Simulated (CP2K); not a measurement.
**SiNH4O− (SMILES N[SiH-]O): GFN2-xTB**

What is the vertical ionisation energy of SiNH4O− at GFN2-xTB? 

The calculation is run with CP2K 2026.2.

3 further runs of the same task are left out: 3 set aside as unsound or not needed.

### 1 The structure to begin with

The species is SiNH4O− (7 atoms), meant as a singlet with charge -1. As SMILES, `N[SiH-]O`. The shape is that of a GFN2-xTB optimisation. This is one conformer, not always the lowest.

Bond lengths: N1–Si2 1.835 Å, Si2–O3 1.697 Å, N1–H4 1.017 Å, N1–H5 1.016 Å, Si2–H6 1.554 Å, O3–H7 0.962 Å. Angles: N1–Si2–O3 100.2°, N1–Si2–H6 94.0°, O3–Si2–H6 101.8°, Si2–N1–H4 110.5°, Si2–N1–H5 109.5°, Si2–O3–H7 113.4°, H4–N1–H5 105.9°.

### 2 A single-point energy at GFN2-xTB

Input file molecule.inp:

```
&GLOBAL
    PROJECT_NAME molecule
    RUN_TYPE ENERGY
    PRINT_LEVEL MEDIUM
&END GLOBAL
&FORCE_EVAL
    METHOD Quickstep
    &DFT
        CHARGE -1
        # Quickstep
        &QS
            METHOD XTB
            EPS_DEFAULT 1.0E-10
            &XTB
                GFN_TYPE TBLITE
                &TBLITE
                    METHOD GFN2
                &END TBLITE
                CHECK_ATOMIC_CHARGES F
            &END XTB
        &END QS
        # no periodic images
        &POISSON
            PERIODIC NONE
            POISSON_SOLVER ANALYTIC
        &END POISSON
        # SCF settings
        &SCF
            SCF_GUESS ATOMIC
            EPS_SCF 1.0E-07
            MAX_SCF 150
            ADDED_MOS 8
            &DIAGONALIZATION
                ALGORITHM STANDARD
            &END DIAGONALIZATION
            &MIXING
                METHOD DIRECT_P_MIXING
                ALPHA 0.4
            &END MIXING
            &SMEAR ON
                METHOD FERMI_DIRAC
                ELECTRONIC_TEMPERATURE [K] 300
            &END SMEAR
        &END SCF
        # extra output
        &PRINT
            &MOMENTS
                PERIODIC F
                REFERENCE COM
                MAX_MOMENT 1
            &END MOMENTS
            &MO ON
                ENERGIES T
                OCCUPATION_NUMBERS T
                NDIGITS 6
                &EACH
                    QS_SCF 0
                &END EACH
                ADD_LAST NUMERIC
            &END MO
            &HIRSHFELD OFF
            &END HIRSHFELD
        &END PRINT
    &END DFT
    # structure
    &SUBSYS
        &CELL
            ABC 15.6 13.7 15.1
            PERIODIC NONE
        &END CELL
        &COORD
            N     -0.940250     0.080330    -0.489950
            Si     0.408150     0.625000     0.628660
            O      1.725490    -0.181570    -0.074880
            H     -0.881470     0.565790    -1.381210
            H     -1.837290     0.339730    -0.090590
            H      0.007340    -0.353090     1.768080
            H      1.518040    -1.076200    -0.360110
        &END COORD
        &TOPOLOGY
            &CENTER_COORDINATES
            &END CENTER_COORDINATES
        &END TOPOLOGY
    &END SUBSYS
&END FORCE_EVAL
```

The run is started by

```console
$ OMP_NUM_THREADS=1 cp2k.psmp molecule.inp > molecule.out
```

Output:

```text
CP2K| version string:                                       CP2K version 2026.2
[...]
 GLOBAL| Method name                                                        CP2K
[...]
 GLOBAL| Run type                                                         ENERGY
[...]
                             - Atoms:                                          7
[...]
                             - Spherical basis functions:                     21
[...]
 Number of electrons:                                                         20
[...]
  *** SCF run converged in    15 steps ***
[...]
  Fermi energy:                                                 0.06495034469275
[...]
 TB_DIPOLE| Moment [Debye]          0.44587208       1.74337449      -0.52159179
 TB_DIPOLE| Derivative [a.u.]       0.00000000       0.00000000       0.00000000
[...]
 ENERGY| Total FORCE_EVAL ( QS ) energy [hartree]            -10.910586286510652
[...]
```

It took 1.1 s on 1 thread of Intel Xeon Platinum 8259CL at 2.50GHz (Skylake/Cascade Lake), shared host; peak memory 0.19 GiB.

### 3 Doublet neutral SiNH4O

Input file run.inp:

```
&GLOBAL
  PROJECT_NAME run
  RUN_TYPE ENERGY
  PRINT_LEVEL MEDIUM
&END GLOBAL

&FORCE_EVAL
  METHOD QUICKSTEP
  &DFT
    MULTIPLICITY 2
    LSD T
    ! Quickstep
    &QS
      METHOD XTB
      EPS_DEFAULT 1.0E-10
      &XTB
        GFN_TYPE TBLITE
        &TBLITE
          METHOD GFN2
        &END TBLITE
        CHECK_ATOMIC_CHARGES F
      &END XTB
    &END QS
    &POISSON
      PERIODIC NONE
      POISSON_SOLVER ANALYTIC
    &END POISSON
    &SCF
      SCF_GUESS ATOMIC
      EPS_SCF 1.0E-07
      MAX_SCF 150
      ADDED_MOS 8
      &DIAGONALIZATION
        ALGORITHM STANDARD
      &END DIAGONALIZATION
      &MIXING
        METHOD DIRECT_P_MIXING
        ALPHA 0.4
      &END MIXING
      &SMEAR ON
        METHOD FERMI_DIRAC
        ELECTRONIC_TEMPERATURE [K] 300
      &END SMEAR
    &END SCF
    &PRINT
      &MOMENTS
        PERIODIC F
        REFERENCE COM
        MAX_MOMENT 1
      &END MOMENTS
      &MO ON
        ENERGIES T
        OCCUPATION_NUMBERS T
        NDIGITS 6
        &EACH
          QS_SCF 0
        &END EACH
        ADD_LAST NUMERIC
      &END MO
      &HIRSHFELD OFF
      &END HIRSHFELD
    &END PRINT
  &END DFT
  ! atoms, cell and kinds
  &SUBSYS
    &CELL
      ABC 15.6 13.7 15.1
      PERIODIC NONE
    &END CELL
    &COORD
      N     -0.940250     0.080330    -0.489950
      Si     0.408150     0.625000     0.628660
      O      1.725490    -0.181570    -0.074880
      H     -0.881470     0.565790    -1.381210
      H     -1.837290     0.339730    -0.090590
      H      0.007340    -0.353090     1.768080
      H      1.518040    -1.076200    -0.360110
    &END COORD
    &TOPOLOGY
      &CENTER_COORDINATES
      &END CENTER_COORDINATES
    &END TOPOLOGY
  &END SUBSYS
&END FORCE_EVAL
```

The run is started by

```console
$ OMP_NUM_THREADS=1 cp2k.psmp -i run.inp > run.out 2>&1
```

Output:

```text
CP2K| version string:                                       CP2K version 2026.2
[...]
 GLOBAL| Method name                                                        CP2K
[...]
 GLOBAL| Run type                                                         ENERGY
[...]
                             - Atoms:                                          7
[...]
                             - Spherical basis functions:                     21
[...]
 Number of electrons:                                                         10
[...]
  *** SCF run converged in    21 steps ***
[...]
  Fermi energy:                                                -0.30213447434923
[...]
 TB_DIPOLE| Moment [Debye]         -1.00370795       0.85025226       0.50629321
 TB_DIPOLE| Derivative [a.u.]       0.00000000       0.00000000       0.00000000
[...]
 ENERGY| Total FORCE_EVAL ( QS ) energy [hartree]            -10.739945792423683
[...]
```

It took 1.2 s on 1 thread of Intel Xeon Platinum 8259CL at 2.50GHz (Skylake/Cascade Lake), shared host; peak memory 0.19 GiB.

### 4 Results

Level: GFN2-xTB.

```
                                                         quantity         value
                                    singlet SiNH4O−: total energy  -10.91059 Eh
                                     singlet SiNH4O−: HOMO energy      -1.39 eV
                                     singlet SiNH4O−: LUMO energy       2.66 eV
                                   singlet SiNH4O−: HOMO–LUMO gap       4.05 eV
                             doublet neutral SiNH4O: total energy  -10.73995 Eh
doublet neutral SiNH4O: dipole moment (from atomic charges alone)        1.41 D
       doublet neutral SiNH4O: HOMO energy (highest over α and β)      -8.49 eV
        doublet neutral SiNH4O: LUMO energy (lowest over α and β)      -7.95 eV
              vertical detachment energy (to the doublet neutral)      4.643 eV
```

What this shows: The vertical ionisation energy comes to 4.64 eV (107 kcal/mol). xTB total energies overstate such differences by several eV unless an empirical shift is taken off; none is applied here. The dipole (doublet neutral SiNH4O) comes from point charges on the atoms alone, without atomic dipoles, so it is partial.
